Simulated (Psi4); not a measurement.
**r2SCAN/def2-TZVP run of H2MgO2 (SMILES [OH][Mg][OH])**

Aim: the energy change on altering one bond length of H2MgO2 at r2SCAN/def2-TZVP, from 2 runs. 

The calculation is run with Psi4 1.11.

## 1. The structure to begin with

H2MgO2: 5 atoms, total charge 0, spin state singlet. SMILES: `[OH][Mg][OH]`. Geometry: a GFN1-xTB relaxation, a rough one for these elements and not checked as a minimum.

Bond lengths: Mg1–O2 1.720 Å, Mg1–O4 1.721 Å, O2–H3 0.954 Å, O4–H5 0.954 Å. Angles: O2–Mg1–O4 152.7°, Mg1–O2–H3 137.7°, Mg1–O4–H5 137.5°.

## 2. Energy and gradient at r2SCAN/def2-TZVP

Input file input.in:

```
memory 1.6 GB

molecule system {
  0 1
  Mg
  O 1 1.72045
  H 2 0.954139 1 137.67913
  O 1 1.720518 2 152.69447 3 -179.59905
  H 4 0.95428 1 137.45684 2 179.49841
  symmetry c1
  no_reorient
  no_com
}

set globals {
  basis def2-TZVP
  reference rks
  puream true
  e_convergence 1e-09
  d_convergence 1e-08
  scf_type pk
  dft_radial_points 99
  dft_spherical_points 590
}

result, w = gradient("r2scan", return_wfn=True)
oeprop(w, "MAYER_INDICES", "QUADRUPOLE", "WIBERG_LOWDIN_INDICES")
```

On the command line:

```bash
psi4 -i input.in -o input.out -n 1
```

input.out (excerpt; [...] marks lines left out):

```text
[...]
  Running in c1 symmetry.
[...]
  Nuclear repulsion =   85.237253651819884
[...]
  Multiplicity = 1
[...]
  Nalpha       = 15
  Nbeta        = 15
[...]
    Number of basis functions: 106
[...]
   @RKS iter   1:  -351.13752937285733   -2.02463e-01   1.25995e-02 DIIS/ADIIS
[...]
   @RKS iter  12:  -351.77407146645680   -2.61480e-12   2.92898e-09 DIIS
[...]
    Orbital Energies [Eh]
    ---------------------
    Doubly Occupied:
       1A    -46.523109     2A    -18.893305     3A    -18.893269
       4A     -3.018820     5A     -1.752865     6A     -1.751745
       7A     -1.744232     8A     -0.887488     9A     -0.882297
      10A     -0.416999    11A     -0.400347    12A     -0.260712
      13A     -0.249034    14A     -0.248908    15A     -0.243595
[...]
  @RKS Final Energy:  -351.77407146645680
   => Energetics <=
    Nuclear Repulsion Energy =             85.2372536518198842
    One-Electron Energy =                -659.4840665486508442
    Two-Electron Energy =                 256.9878528140582148
    DFT Exchange-Correlation Energy =     -34.5151113836840153
    Empirical Dispersion Energy =           0.0000000000000000
    VV10 Nonlocal Energy =                  0.0000000000000000
    Total Energy =                       -351.7740714664568031
[...]
  -Total Gradient:
     Atom            X                  Y                   Z
    ------   -----------------  -----------------  -----------------
       1        0.000038448893     0.002387581783     0.000479912466
       2        0.000034687132     0.010938299117    -0.032880246748
       3        0.000007336896    -0.003626092079    -0.002701826073
       4       -0.000091539915    -0.005318976569     0.034386480822
       5        0.000008686949    -0.004526487509     0.000680664551
[...]
 Multipole Moments:
 ------------------------------------------------------------------------------------
     Multipole            Electronic (a.u.)      Nuclear  (a.u.)        Total (a.u.)
 ------------------------------------------------------------------------------------
 L = 1.  Multiply by 2.5417464519 to convert [e a0] to [Debye]
 Dipole X            :         -0.0097394            0.0056511           -0.0040882
 Dipole Y            :         -0.8606986           -0.5035758           -1.3642744
 Dipole Z            :         -0.2093091           -0.1207866           -0.3300957
 Magnitude           :                                                    1.4036469
 L = 2.  Multiply by 1.3450342976 to convert [e a0^2] to [Debye ang]
 Quadrupole XX       :        -15.0941275            0.0008472          -15.0932803
 Quadrupole XY       :         -0.1044486            0.1029211           -0.0015275
[...]
```

Wall time 23 s (1 thread of Intel Xeon 6975P-C (Granite Rapids), shared host); peak memory 0.64 GiB.

## 3. The distorted shape at the same level

Input file run.py:

```python
import psi4

psi4.set_memory(1600000000)
psi4.set_num_threads(1)
psi4.core.set_output_file('psi4.out', False)

m = psi4.geometry("""
Mg     0.470881    -0.056496    -0.975469
O      0.651871     0.534714     0.630041
H     -0.444210     0.525320     2.420220
O      1.015771    -0.283496    -2.591559
H      0.697131    -0.699546    -3.389069
units angstrom
symmetry c1
""")

options = {'basis': 'def2-TZVP', 'puream': True, 'e_convergence': 1e-09, 'd_convergence': 1e-08, 'scf_type': 'pk', 'dft_radial_points': 99, 'dft_spherical_points': 590}
psi4.set_options(options)

e = psi4.gradient('R2SCAN', molecule=m)
print('gradient / Eh bohr^-1')
print(e.np.round(6))
```

On the command line:

```bash
python run.py
```

psi4.out (excerpt; [...] marks lines left out):

```text
[...]
  Running in c1 symmetry.
[...]
  Nuclear repulsion =   81.845082941932802
[...]
  Multiplicity = 1
[...]
  Nalpha       = 15
  Nbeta        = 15
[...]
    Number of basis functions: 106
[...]
   @RKS iter   1:  -350.59475377373667    9.00891e-02   1.38434e-02 ADIIS/DIIS
[...]
   @RKS iter  15:  -351.56455230730705   -1.15392e-11   4.42773e-09 DIIS
[...]
    Orbital Energies [Eh]
    ---------------------
    Doubly Occupied:
       1A    -46.530226     2A    -18.931310     3A    -18.895318
       4A     -3.025688     5A     -1.759961     6A     -1.758149
       7A     -1.751529     8A     -0.887041     9A     -0.822355
      10A     -0.411462    11A     -0.301708    12A     -0.260046
      13A     -0.249069    14A     -0.244802    15A     -0.238397
[...]
  @RKS Final Energy:  -351.56455230730705
   => Energetics <=
    Nuclear Repulsion Energy =             81.8450829419328016
    One-Electron Energy =                -652.6274651154906223
    Two-Electron Energy =                 253.4955820498099115
    DFT Exchange-Correlation Energy =     -34.2777521835591017
    Empirical Dispersion Energy =           0.0000000000000000
    VV10 Nonlocal Energy =                  0.0000000000000000
    Total Energy =                       -351.5645523073070535
[...]
 Multipole Moments:
 ------------------------------------------------------------------------------------
     Multipole            Electronic (a.u.)      Nuclear  (a.u.)        Total (a.u.)
 ------------------------------------------------------------------------------------
 L = 1.  Multiply by 2.5417464519 to convert [e a0] to [Debye]
 Dipole X            :         -0.2670625           -0.9996883           -1.2667507
 Dipole Y            :         -0.3835848           -0.2443689           -0.6279536
 Dipole Z            :         -0.8292640            0.8937619            0.0644978
 Magnitude           :                                                    1.4153244
[...]
  -Total Gradient:
     Atom            X                  Y                   Z
    ------   -----------------  -----------------  -----------------
       1        0.010507865983     0.007758805679     0.007720502350
       2        0.025487508156    -0.017152808632    -0.097523022659
       3       -0.030319984429     0.001524670632     0.055297055208
       4       -0.002036181731     0.009238935808     0.032844478238
       5       -0.003681178327    -0.001396208525     0.001634165904
[...]
```

The script printed:

```text
gradient / Eh bohr^-1
[[ 0.010508  0.007759  0.007721]
 [ 0.025488 -0.017153 -0.097523]
 [-0.03032   0.001525  0.055297]
 [-0.002036  0.009239  0.032844]
 [-0.003681 -0.001396  0.001634]]
```

Wall time 26 s (1 thread of Intel Xeon 6975P-C (Granite Rapids), shared host); peak memory 0.62 GiB.

## 4. Outcome

At r2SCAN/def2-TZVP:

| quantity | value |
| --- | --- |
| first shape: total energy | -351.77407 Eh |
| first shape: dipole moment | 3.57 D |
| first shape: HOMO energy | -6.63 eV |
| first shape: LUMO energy | -1.50 eV |
| first shape: HOMO–LUMO gap | 5.13 eV |
| first shape: largest force on an atom | 1.789 eV/Å |
| distorted shape: total energy | -351.56455 Eh |
| distorted shape: dipole moment | 3.60 D |
| distorted shape: HOMO energy | -6.49 eV |
| distorted shape: LUMO energy | -5.45 eV |
| distorted shape: HOMO–LUMO gap | 1.04 eV |
| distorted shape: largest force on an atom | 5.258 eV/Å |
| energy change with the O2–H3 bond stretched from 0.954 to 2.099 Å | 5.701 eV |

**Reading.** One bond (distorted shape) is far stretched, which a spin-restricted single reference describes badly; a broken-symmetry solution may lie lower. With the O2–H3 bond stretched from 0.954 to 2.099 Å the energy rises by 5.70 eV (131 kcal/mol). The first shape isn't relaxed at this level, so the change isn't measured from a minimum. A restricted reference can't describe the breaking bond well at this length. The largest force (first shape) is 1.79 eV/Å: the shape isn't a stationary point for this species at this level.
